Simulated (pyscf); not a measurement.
Structures and frequencies: ωB97X-D3(BJ)/def2-SVP in PySCF.

**Question.** Estimate by transition-state theory the rate constant of H₃C–Al(CH₃)–CH₃ + NH₃ → CH₄ + H₃C–Al(CH₃)–NH₂ (singlet surface; Al–C, H–N broken, C–H, Al–N formed) at 298 K, with ωB97M-D3(BJ)/def2-TZVP energies (ideal gas, 1 atm, RRHO with modes under 100 cm⁻¹ raised to 100, one conformer, R ln 2 for chiral ones without a mode under 150 cm⁻¹; no tunnelling).

**Answer.** The electronic barrier is 4.8 kcal/mol and the thermal terms add +9.7, so ΔG‡ = 14.5 kcal/mol. With k_BT/h = 6.21e+12 s⁻¹ and RT = 0.592 kcal/mol, and a volume of 4.06e-20 cm³ per molecule at 1 atm, k = 6.0e-18 cm³ molecule⁻¹ s⁻¹. Wigner's tunnelling factor for 1504i cm⁻¹ would be 3.19, likely too low at so high a frequency. A shift of 1 kcal/mol in the barrier changes k by a factor 5.4. On the reactant side the descent ends in an adduct with a Al–N contact (not fully relaxed), 27.7 kcal/mol under the separated species and 31.2 kcal/mol under the saddle at ωB97X-D3(BJ)/def2-TZVP. What is counted as formed (Al–N) is already present as a longer contact in the reactant adduct; forming that adduct is a step of its own. At the saddle there is also a short Al–H contact that neither side keeps. This is the saddle that the search found; another between the same sides may lie lower.
